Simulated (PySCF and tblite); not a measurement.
Results of a calculation; reference values are marked as such.
## Conformer ensemble of 1,3-Pentadiene, (E)-, C5H8, numbered as in [CH2:1]=[CH:2]/[CH:3]=[CH:4]/[CH3:5]

Conformers came from 90 starts (ETKDG and KDG, MMFF94s, GFN2-xTB); geometries are PBE0-D3(BJ)/def2-SVP. Weights use B3LYP-D3(BJ)/def2-TZVP energies plus GFN2-xTB zero-point and thermal terms (modes under about 100 cm⁻¹ blended into free rotors). Symmetry numbers and mirror images are counted. Conformers within 3 kcal/mol (GFN2-xTB free energy) were kept, 8 at most. GIAO shieldings: wB97X-D/pcSseg-2. Couplings: B3LYP/pcJ-1 (gas phase; spin-dipole term only for pairs with B, N, F, Si or P). TDDFT excitations: PBE0/def2-SVPD. Couplings are for ¹³C, ¹H. Shifts are against TMS (¹H), TMS (¹³C) at the same level; of two unlike H on one atom, a is the less shielded. (PySCF 2.14, tblite 0.8.)

Torsions listed: C1–C2–C3–C4. Of a mirror pair one member is shown.

```
conformer  shape   symmetry  E(GFN2) kcal/mol  E(DFT) kcal/mol  G(298.15 K) kcal/mol  weight %  dipole D
        1   180°         Cs              0.00             0.00                  0.00      99.2      0.69
        2    29°  C1 (pair)              2.35             3.49                  2.87       0.8      0.56
```

Weights (%) against temperature:

| T (K) | 1 | 2 | S(mix) cal/mol/K |
| --- | --- | --- | --- |
| 200 | 100.0 | 0.0 | 0.01 |
| 250 | 99.7 | 0.3 | 0.04 |
| 298.15 | 99.2 | 0.8 | 0.10 |
| 350 | 98.2 | 1.8 | 0.20 |
| 400 | 96.8 | 3.2 | 0.33 |

Averaged shifts at 298.15 K. ¹H: 6.65 (H2, 1H), 6.39 (H3, 1H), 6.00 (H4, 1H), 5.32 (H1a, 1H), 5.21 (H1b, 1H), 1.82 (H5, 3H) ppm. ¹³C: 151.4 (C2), 144.7 (C4), 144.6 (C3), 125.2 (C1), 21.1 (C5) ppm.

Averaged couplings (Hz): ¹J(C1,C2) 77.0, ¹J(C1,H1b) 170.6, ¹J(C1,H1a) 164.8, ²J(C1,H2) 0.3, ³J(C1,H3) 5.4, ⁴J(C1,H4) -1.5, ⁵J(C1,H5) 1.9, ¹J(C2,C3) 60.8, ²J(H1b,C2) -0.6, ²J(H1a,C2) -1.9, ¹J(C2,H2) 158.3, ²J(C2,H3) 5.0, ³J(C2,H4) 8.9, ⁴J(C2,H5) -2.3, ¹J(C3,C4) 78.2, ³J(H1b,C3) 14.1, ³J(H1a,C3) 9.4, ²J(H2,C3) 4.7, ¹J(C3,H3) 157.5, ²J(C3,H4) 0.2, ³J(C3,H5) 8.0, ¹J(C4,C5) 48.1, ⁴J(H1b,C4) -0.6, ⁴J(H1a,C4) -1.6, ³J(H2,C4) 5.5, ²J(H3,C4) 0.6, ¹J(C4,H4) 157.4, ²J(C4,H5) -7.3, ⁵J(H1b,C5) 0.9, ⁵J(H1a,C5) 0.6, ⁴J(H2,C5) -0.6, ³J(H3,C5) 7.5, ²J(H4,C5) 5.6, ¹J(C5,H5) 133.1, ²J(H1b,H1a) 1.8, ³J(H1b,H2) 11.5, ⁴J(H1b,H3) -1.1, ⁵J(H1b,H4) 1.0, ⁶J(H1b,H5) -1.4, ³J(H1a,H2) 18.1, ⁴J(H1a,H3) -0.9, ⁵J(H1a,H4) 1.0, ⁶J(H1a,H5) -1.4, ³J(H2,H3) 11.5, ⁴J(H2,H4) -0.9.

Coordinates of conformer 1 (Å):

```xyz
13

C    -1.154    0.345    2.471
C    -0.979    0.577    1.163
C     0.162    0.123    0.388
C     0.328    0.365   -0.923
C     1.486   -0.084   -1.744
H    -2.034    0.711    3.006
H    -0.419   -0.223    3.050
H    -1.739    1.151    0.616
H     0.926   -0.453    0.925
H    -0.449    0.942   -1.443
H     2.211   -0.657   -1.148
H     2.014    0.774   -2.193
H     1.157   -0.718   -2.586
```

Coordinates of conformer 2 (Å):

```xyz
13

C     2.362    0.051    0.281
C     1.517   -0.478   -0.613
C     0.058   -0.522   -0.505
C    -0.707    0.361    0.155
C    -2.190    0.287    0.280
H     3.440    0.061    0.105
H     2.007    0.481    1.223
H     1.940   -0.942   -1.513
H    -0.439   -1.346   -1.033
H    -0.217    1.218    0.635
H    -2.601   -0.586   -0.249
H    -2.495    0.219    1.339
H    -2.672    1.194   -0.123
```

Shifts are unscaled: against experiment ¹³C can be off by 15 ppm or more and ¹H by 0.8 ppm.

Search and properties took 3 min on 1 thread of Arm Neoverse V2 (shared host) (rough), launched as `OMP_NUM_THREADS=1 python ens_run.py task.json out`.
